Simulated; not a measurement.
Program: an electronic-structure code.

The input (input.yaml):

```yaml
crystal:
  periodic: [false, false, false]
  atoms:
    - { symbol: C, position_ang: [-0.182243, -1.769649, 0.645922] }
    - { symbol: C, position_ang: [0.495033, -0.665546, 0.289738] }
    - { symbol: Cl, position_ang: [2.14021, -0.786266, -0.31717] }
    - { symbol: C, position_ang: [-0.043977, 0.743792, 0.332312] }
    - { symbol: C, position_ang: [-0.20969, 1.355989, -1.036757] }
    - { symbol: S, position_ang: [-1.548117, 2.110416, -1.573645] }
    - { symbol: H, position_ang: [-1.214951, -1.680229, 1.014667] }
    - { symbol: H, position_ang: [0.271473, -2.768673, 0.585168] }
    - { symbol: H, position_ang: [-1.010126, 0.767553, 0.87273] }
    - { symbol: H, position_ang: [0.68112, 1.378813, 0.894993] }
    - { symbol: H, position_ang: [0.686768, 1.256801, -1.687358] }
basis:
  gaussian: { orbitals: def2-SVP }
hamiltonian:
  xc: pbe
  dispersion: d4
neb:
  order_check: false
  images: 9
  f_tol: 0.03
  max_iterations: 8
  initial_path: idpp
  final_atoms:
    - { symbol: C, position: [-0.12908441, -1.64400941, 0.11739287] }
    - { symbol: C, position: [0.56496086, -0.58851329, 0.57634396] }
    - { symbol: Cl, position: [1.9183057, -0.82377491, 1.66831592] }
    - { symbol: C, position: [0.28505566, 0.86612922, 0.27439048] }
    - { symbol: C, position: [-0.60306625, 1.07051193, -0.91910755] }
    - { symbol: S, position: [-2.01940468, 1.87404886, -0.9257225] }
    - { symbol: H, position: [-0.99430261, -1.48676491, -0.54382632] }
    - { symbol: H, position: [0.13728828, -2.67164003, 0.39918987] }
    - { symbol: H, position: [-0.14275914, 1.36961581, 1.16729135] }
    - { symbol: H, position: [1.26191601, 1.36098143, 0.06395248] }
    - { symbol: H, position: [-0.21340944, 0.6164163, -1.85762057] }
```

Command:

```bash
$ dft run input.yaml --threads 2 --pin off --max-ram 3072MiB --backend cpu --events-out ev --progress --plain --runs-dir out
```

Problem. Does this input run?

Solution. The program refused the input.

```
Error: 11 input errors — fix all and re-run
  1. invalid value for `neb.final_atoms`: atom 0 takes position alone, and under basis.gaussian position_ang alone
  2. invalid value for `neb.final_atoms`: atom 1 takes position alone, and under basis.gaussian position_ang alone
  3. invalid value for `neb.final_atoms`: atom 2 takes position alone, and under basis.gaussian position_ang alone
  4. invalid value for `neb.final_atoms`: atom 3 takes position alone, and under basis.gaussian position_ang alone
  5. invalid value for `neb.final_atoms`: atom 4 takes position alone, and under basis.gaussian position_ang alone
  6. invalid value for `neb.final_atoms`: atom 5 takes position alone, and under basis.gaussian position_ang alone
  7. invalid value for `neb.final_atoms`: atom 6 takes position alone, and under basis.gaussian position_ang alone
  8. invalid value for `neb.final_atoms`: atom 7 takes position alone, and under basis.gaussian position_ang alone
  9. invalid value for `neb.final_atoms`: atom 8 takes position alone, and under basis.gaussian position_ang alone
 10. invalid value for `neb.final_atoms`: atom 9 takes position alone, and under basis.gaussian position_ang alone
 11. invalid value for `neb.final_atoms`: atom 10 takes position alone, and under basis.gaussian position_ang alone
```

Cost: the PBE-D4/def2-SVP path search behind this (11 atoms in its input) lasted 0.02 s of wall time on 2 threads of Arm Neoverse V2. The host was shared with other jobs. The program was a development build.
